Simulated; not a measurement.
Born–Oppenheimer molecular dynamics of CH6NO (9 atoms, charge 0, multiplicity 2). It starts at the highest image of a converged band. Of that band: The profile has 2 maxima (images 4, 6) with wells between them (image 5): this band takes more than one step, which may be the mechanism or a detour left from its start path. A vibrational analysis at the climbing image gives one clearly imaginary mode, 1505i cm⁻¹: a first-order saddle point.

All numbers below come from an electronic-structure code, UKS B3LYP-D4/def2-SVP.

| Quantity | Value |
| --- | --- |
| ensemble | NVE (velocity Verlet) |
| time step | 0.5 fs |
| steps asked | 200 |
| starting velocities drawn for | 100 K |
| seed | 8594 |

Frames 5 fs apart, positions in Å, forces in eV/Å.

Velocities at 0.0 fs (Å/ps):

```
H -0.13 12.68 13.58
O 1.32 0.56 2.50
C 0.02 0.97 -0.10
N -1.82 -0.75 -1.32
H -2.40 -2.24 -12.81
H 3.21 -17.15 0.21
H -7.19 -1.71 -8.78
H 0.57 8.05 -16.66
H 10.10 -9.59 4.22
```

```xyz
9
Properties=species:S:1:pos:R:3:forces:R:3 time_fs=0.0 energy_less_start_eV=0.000 T=100
H -0.786 -0.617 0.053 0.00 0.00 0.00
O -0.340 -0.219 -0.948 0.00 0.00 0.00
C 0.363 0.962 -0.741 0.00 0.00 0.00
N -0.687 -1.204 1.147 0.00 0.00 0.00
H 0.401 1.506 -1.704 0.00 0.00 0.00
H -0.116 1.641 -0.005 0.00 0.00 0.00
H 1.417 0.800 -0.430 0.00 0.00 0.00
H 0.044 -0.741 1.703 0.00 0.00 0.00
H -0.295 -2.128 0.925 0.00 0.00 0.00
9
Properties=species:S:1:pos:R:3:forces:R:3 time_fs=5.0 energy_less_start_eV=0.039 T=57
H -0.796 -0.584 0.117 -0.21 -0.63 0.01
O -0.334 -0.216 -0.935 -0.10 -0.08 -0.25
C 0.362 0.965 -0.747 0.05 -0.27 -0.13
N -0.695 -1.210 1.140 0.31 0.54 0.20
H 0.385 1.487 -1.730 -0.07 0.12 0.25
H -0.116 1.599 0.021 0.06 0.36 -0.08
H 1.418 0.791 -0.464 0.16 0.10 0.05
H 0.053 -0.700 1.635 -0.13 -0.14 0.16
H -0.270 -2.125 0.948 -0.08 -0.01 -0.22
9
Properties=species:S:1:pos:R:3:forces:R:3 time_fs=10.0 energy_less_start_eV=-0.058 T=164
H -0.856 -0.686 0.196 -0.45 -0.29 0.27
O -0.329 -0.215 -0.928 0.26 0.28 -1.05
C 0.363 0.963 -0.753 0.22 -0.12 0.73
N -0.698 -1.209 1.135 0.29 -0.31 0.49
H 0.354 1.500 -1.717 -0.05 0.16 -0.16
H -0.101 1.627 0.023 0.19 -0.06 -0.33
H 1.442 0.804 -0.490 -0.28 0.10 -0.09
H 0.042 -0.684 1.607 0.01 0.03 0.24
H -0.264 -2.119 0.925 -0.18 0.21 -0.09
9
Properties=species:S:1:pos:R:3:forces:R:3 time_fs=15.0 energy_less_start_eV=-0.115 T=227
H -1.030 -0.814 0.268 -0.35 0.78 -0.16
O -0.320 -0.209 -0.935 0.23 0.31 -0.87
C 0.367 0.960 -0.751 -0.12 0.31 -0.75
N -0.695 -1.213 1.144 -0.08 -0.84 1.22
H 0.314 1.536 -1.719 0.06 -0.32 0.24
H -0.061 1.662 -0.023 -0.32 0.10 0.43
H 1.435 0.835 -0.529 0.41 -0.13 0.06
H 0.021 -0.666 1.620 -0.12 0.16 -0.23
H -0.281 -2.098 0.880 0.28 -0.38 0.06
9
Properties=species:S:1:pos:R:3:forces:R:3 time_fs=20.0 energy_less_start_eV=-0.163 T=280
H -1.235 -0.813 0.365 0.81 -0.20 1.02
O -0.308 -0.199 -0.954 -0.05 0.03 -0.31
C 0.371 0.962 -0.756 0.35 0.49 0.48
N -0.696 -1.232 1.168 -0.79 -0.65 -0.45
H 0.285 1.524 -1.698 0.09 0.21 -0.49
H -0.068 1.691 -0.007 0.15 -0.60 -0.17
H 1.476 0.846 -0.561 -0.48 0.01 0.01
H -0.015 -0.609 1.594 -0.02 0.05 -0.24
H -0.258 -2.109 0.849 -0.07 0.65 0.15
9
Properties=species:S:1:pos:R:3:forces:R:3 time_fs=25.0 energy_less_start_eV=-0.197 T=318
H -1.360 -0.798 0.584 -0.23 -0.28 -0.62
O -0.297 -0.189 -0.979 -0.12 -0.15 -0.12
C 0.379 0.972 -0.759 -0.26 0.01 -1.18
N -0.706 -1.259 1.195 -0.28 0.85 1.52
H 0.280 1.535 -1.740 0.14 -0.08 0.50
H -0.064 1.621 0.003 -0.21 0.36 0.39
H 1.456 0.853 -0.585 0.47 -0.03 0.16
H -0.057 -0.547 1.516 0.20 -0.18 0.10
H -0.223 -2.048 0.824 0.29 -0.49 -0.74
9
Properties=species:S:1:pos:R:3:forces:R:3 time_fs=30.0 energy_less_start_eV=-0.237 T=362
H -1.478 -0.858 0.695 0.39 -0.43 -0.11
O -0.287 -0.180 -1.006 -0.06 -0.14 -0.12
C 0.385 0.984 -0.777 0.23 -0.28 0.85
N -0.718 -1.280 1.241 0.58 -0.37 -0.17
H 0.301 1.553 -1.713 -0.06 0.47 -0.30
H -0.081 1.591 0.056 0.28 -0.07 -0.54
H 1.488 0.859 -0.581 -0.42 0.07 -0.02
H -0.064 -0.523 1.451 -0.08 -0.18 0.07
H -0.183 -1.989 0.685 -0.86 0.92 0.33
9
Properties=species:S:1:pos:R:3:forces:R:3 time_fs=35.0 energy_less_start_eV=-0.232 T=356
H -1.560 -0.993 0.768 0.33 0.38 0.53
O -0.278 -0.173 -1.034 0.02 0.12 -0.09
C 0.394 0.992 -0.787 -0.04 -0.05 -0.56
N -0.724 -1.303 1.290 -0.55 -0.08 -0.33
H 0.314 1.644 -1.707 -0.05 -0.30 0.36
H -0.060 1.570 0.028 -0.28 0.35 0.24
H 1.469 0.875 -0.575 0.31 -0.09 -0.01
H -0.086 -0.521 1.409 -0.25 0.45 0.21
H -0.263 -1.823 0.561 0.49 -0.78 -0.36
9
Properties=species:S:1:pos:R:3:forces:R:3 time_fs=40.0 energy_less_start_eV=-0.206 T=328
H -1.613 -1.034 0.914 -0.33 0.29 0.30
O -0.268 -0.165 -1.064 0.06 0.37 -0.02
C 0.402 0.998 -0.800 0.04 -0.01 0.61
N -0.728 -1.331 1.330 0.86 -0.06 -1.62
H 0.314 1.692 -1.657 -0.05 -0.07 -0.40
H -0.077 1.602 0.018 0.08 -0.28 -0.16
H 1.488 0.875 -0.573 -0.17 0.01 -0.07
H -0.178 -0.458 1.412 -0.37 -0.36 0.23
H -0.305 -1.742 0.454 -0.13 0.11 1.11
9
Properties=species:S:1:pos:R:3:forces:R:3 time_fs=45.0 energy_less_start_eV=-0.188 T=308
H -1.705 -1.034 1.147 0.77 -0.90 -0.10
O -0.258 -0.151 -1.094 0.03 0.25 0.04
C 0.411 1.004 -0.807 -0.19 0.05 -0.12
N -0.727 -1.358 1.349 -1.65 1.23 0.84
H 0.306 1.711 -1.671 0.08 -0.27 -0.05
H -0.089 1.590 -0.004 0.03 -0.09 0.14
H 1.490 0.876 -0.583 0.01 0.07 0.01
H -0.318 -0.435 1.474 0.67 0.05 0.29
H -0.338 -1.687 0.489 0.25 -0.38 -1.05
9
Properties=species:S:1:pos:R:3:forces:R:3 time_fs=50.0 energy_less_start_eV=-0.218 T=340
H -1.726 -1.182 1.331 -0.71 -0.18 -0.46
O -0.248 -0.134 -1.124 -0.07 -0.22 0.04
C 0.416 1.010 -0.815 -0.20 0.01 -0.22
N -0.738 -1.369 1.374 1.21 0.22 -0.32
H 0.314 1.679 -1.707 0.09 0.00 0.11
H -0.094 1.560 0.002 0.02 0.17 0.08
H 1.493 0.890 -0.591 0.11 0.01 0.04
H -0.342 -0.443 1.591 0.16 -0.52 -0.15
H -0.368 -1.664 0.438 -0.60 0.50 0.88
9
Properties=species:S:1:pos:R:3:forces:R:3 time_fs=55.0 energy_less_start_eV=-0.158 T=275
H -1.790 -1.396 1.438 1.31 0.55 0.09
O -0.238 -0.120 -1.153 -0.11 -0.39 0.09
C 0.418 1.016 -0.824 0.19 0.04 0.47
N -0.743 -1.376 1.400 -1.40 -1.04 0.57
H 0.341 1.652 -1.730 -0.01 0.35 -0.05
H -0.090 1.561 0.017 0.15 0.03 -0.38
H 1.511 0.908 -0.593 -0.30 -0.06 -0.06
H -0.319 -0.515 1.695 -0.21 0.60 0.17
H -0.481 -1.571 0.455 0.37 -0.09 -0.90
```

Of the whole run (100 fs, mean temperature of the second half 261 K): The conserved energy stayed within 0.1 meV per atom of its start (net change -0.074 meV per atom), so the integration is sound. The system heated up, since it started high on the potential surface and ran downhill. A run of 0.1 ps of so small a system gives no equilibrium averages.

Time of the run: 5.4 min on 2 threads of Arm Neoverse V2, with other jobs on the host, peak memory 0.16 GiB.
